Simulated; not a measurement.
A nudged elastic band was laid between two geometries of C3H4F2O (10 atoms, charge 0, multiplicity 1).

Method: UKS r2SCANh-D4/STO-3G.

* movable images: 5
* climbing image: yes
* spring: 5.0 eV/Å²
* optimiser: quadratic models (default)
* start path: through a guess of the saddle point
* force threshold: 0.03 eV/Å
* iteration limit: 49
* end points: relaxed

Image 0:

```xyz
10
Properties=species:S:1:pos:R:3
C -0.925 -1.127 0.649
C -0.176 -0.408 -0.202
O 0.143 -0.748 -1.511
C 0.486 0.973 0.183
F 1.461 0.861 1.164
F 1.127 1.386 -1.030
H -1.358 -2.082 0.357
H -1.111 -0.767 1.659
H 0.705 0.105 -1.736
H -0.270 1.757 0.470
```

Image 6:

```xyz
10
Properties=species:S:1:pos:R:3
C -0.779 -0.844 0.750
C 0.050 -0.076 -0.260
O 0.130 -0.630 -1.562
C 0.715 1.087 -0.021
F 0.780 1.796 1.142
F 1.427 1.655 -1.063
H -1.819 -0.951 0.407
H -0.778 -0.311 1.709
H 0.730 0.076 -2.007
H -0.372 -1.854 0.909
```

**Question.** What changes between the two ends?

**Answer.** Bonds broken: C4–H10. Bonds formed: C1–H10.

**Question.** What energy profile does the band end with?

**Answer.** The forces met the threshold. The highest image is number 2 of 0 to 6, 89.9 kcal/mol above the first end and 96.5 kcal/mol above the last; the last end lies 6.6 kcal/mol below the first. Beside the main top the profile has a ripple of under 15 meV (maxima at images 2, 5), which may be a very shallow well or noise. Neighbouring images differ by up to 3.6 eV, so the band resolves the path poorly. A vibrational analysis at the climbing image gives one clearly imaginary mode, 1829i cm⁻¹: a first-order saddle point. The orbitals stay closed-shell, which can raise the energy where a bond breaks towards radicals; this wasn't checked here. Limits of this set-up: minimal basis.

| image | path coordinate (Å) | energy (kcal/mol) | C4–H10 (Å) | C1–H10 (Å) |
| --- | --- | --- | --- | --- |
| 0 | 0.00 | 0.0 | 1.13 | 2.96 |
| 1 | 1.48 | 9.1 | 1.13 | 2.51 |
| 2 | 2.97 | 89.9 | 1.42 | 1.42 |
| 3 | 4.19 | 7.7 | 2.32 | 1.10 |
| 4 | 5.41 | -6.2 | 2.77 | 1.10 |
| 5 | 6.63 | -5.9 | 3.01 | 1.10 |
| 6 | 7.85 | -6.6 | 3.27 | 1.10 |

**Question.** What is the geometry of the highest image?

**Answer.** 
```xyz
10
Properties=species:S:1:pos:R:3
C -0.824 -0.756 0.707
C 0.010 -0.307 -0.378
O 0.082 -0.881 -1.634
C 0.525 0.990 0.185
F 1.732 0.930 0.904
F 0.640 2.084 -0.663
H -0.952 -1.840 0.864
H -1.787 -0.243 0.843
H 0.922 -0.474 -2.049
H -0.265 0.445 1.225
```

The run took 9.4 min on 1 CPU thread of a shared host.
